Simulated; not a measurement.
**Cost against result**

Saddle point of CH4FNO2, closed shell (CH₃NO₂ ([NH2][C]([O])[OH]) + HF → CH₃NO₂ ([NH2][C]([O])[OH]) + HF; bonds formed: H1–F7, O5–H6; bonds broken: H1–O2, H6–F7), PBE0-D4/def2-TZVP structure:

H1  (-0.174, 0.392, -1.597)
O2  (-0.288, -0.544, -1.001)
C3  (-0.008, -0.171, 0.188)
N4  (-0.049, -1.068, 1.170)
O5  (0.311, 1.034, 0.464)
H6  (0.264, 1.545, -0.526)
F7  (0.075, 1.616, -1.771)
H8  (0.169, -0.786, 2.107)
H9  (-0.298, -2.017, 0.964)
(Å)

Barriers are electronic and count from the start structure reached by relaxing down the imaginary mode.

Computed with an electronic-structure code (basis: as named in each row); correlated methods freeze the cores. B3LYP uses VWN-RPA correlation. Extrapolation: Hartree–Fock as exp(−7.88 √X), correlation as X^−2.97.

Times are rough, for one single point on 4 threads of a shared host (Arm Neoverse V1).

The estimate by CCSD(T) at an estimated basis limit (MP2 extrapolated from triple and quadruple zeta, plus CCSD(T) − MP2 in triple zeta) is 8.24 kcal/mol.

```
      method       basis  time (s)  barrier (kcal/mol)  method less estimate
          HF      STO-3G   under 1               10.86                  2.62
      PBE-D4      STO-3G   under 1              -21.25                -29.49
       SPW92    def2-SVP   under 1               -2.89                -11.13
    B3LYP-D4       6-31G   under 1                5.04                 -3.21
      PBE-D4    def2-SVP   under 1                2.35                 -5.90
     PBE0-D4    def2-SVP   under 1                4.66                 -3.58
       SPW92  def2-TZVPP   under 1               -1.30                 -9.55
      PBE-D4  def2-TZVPP         2                3.82                 -4.42
     BLYP-D4  def2-TZVPP         2                5.75                 -2.50
     CCSD(T)    def2-SVP         2                8.73                  0.49
     PBE0-D4  def2-TZVPP         2                5.69                 -2.56
CAM-B3LYP-D4  def2-TZVPP         2                6.29                 -1.96
     wB97M-V    def2-SVP         3                6.18                 -2.06
   r2SCAN-D4  def2-TZVPP         3                4.67                 -3.57
    B3LYP-D4  def2-TZVPP         3                6.88                 -1.37
    BHLYP-D4  def2-TZVPP         3                9.09                  0.85
    PBE-QIDH  def2-TZVPP         5                6.96                 -1.29
  RPA on PBE  def2-TZVPP         5                7.38                 -0.86
  r2SCAN0-D4  def2-TZVPP         6                6.14                 -2.10
      B2PLYP  def2-TZVPP         6                7.40                 -0.84
     wB97X-V  def2-TZVPP         6                6.96                 -1.28
      B97M-V  def2-TZVPP         6                8.38                  0.14
     wB97M-V  def2-TZVPP         7                7.39                 -0.85
         MP2  def2-QZVPP        16                7.54                 -0.70
     CCSD(T)  def2-TZVPP        42                7.99                 -0.25
```

All methods are single points on the PBE0-D4 structures; a negative value means that the method puts the saddle structure below the start.

The T1 diagnostic stays at or below 0.015.

Labels in which every atom is bracketed show which atoms are joined, not bond orders.
